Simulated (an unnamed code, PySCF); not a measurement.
Molecule: sum formula SiNH (charge 0, singlet). 
Geometry from a B3LYP-D3(BJ)/def2-TZVP (unnamed code) optimisation:
```
N
H 1 1.0000
Si 1 1.5495 2 180.00
```
Charge 0, spin multiplicity 1.


Wanted: enthalpy of formation at 298 K (from the atomisation energy, B3LYP-D3(BJ)/def2-TZVP harmonic zero-point and thermal terms from PySCF, and the atoms' enthalpies of formation in the G2/97 table, which holds older values for B and Si; no spin-orbit terms, and no core term in the frozen-core levels), in eV. Cores are frozen in the correlated levels unless marked. Open shells are spin-unrestricted. Spin-orbit coupling is left out. No relativistic terms. The coupled-cluster limit lacks core correlation, which all-electron functionals hold. CBS(X,Y): correlation extrapolated as X^-3; Hartree-Fock from the larger set (for Q and 5 zeta extrapolated as (X+1)exp(-9√X)).

```tsv
level	program	enthalpy of formation at 298 K (eV)
HF/cc-pV(T+d)Z	unnamed code	6.18
HF/def2-TZVPP	unnamed code	6.16
BLYP/def2-TZVPD	unnamed code	1.50
M06-L-D4/def2-TZVPD	PySCF + dftd4	1.84
PW6B95-D4/def2-TZVPD	PySCF + dftd4	1.75
HSE06/def2-TZVPD	unnamed code	1.97
B2PLYP-D4/def2-TZVPD	unnamed code + dftd4	1.77
```

**Question.** Estimate the value at CCSD(T)/CBS(cc-pV(Q+d)Z,cc-pV(5+d)Z) as computed with the unnamed code.

**Answer.** 1.74 eV, so B2PLYP-D4/def2-TZVPD differs from it by 0.03 eV.
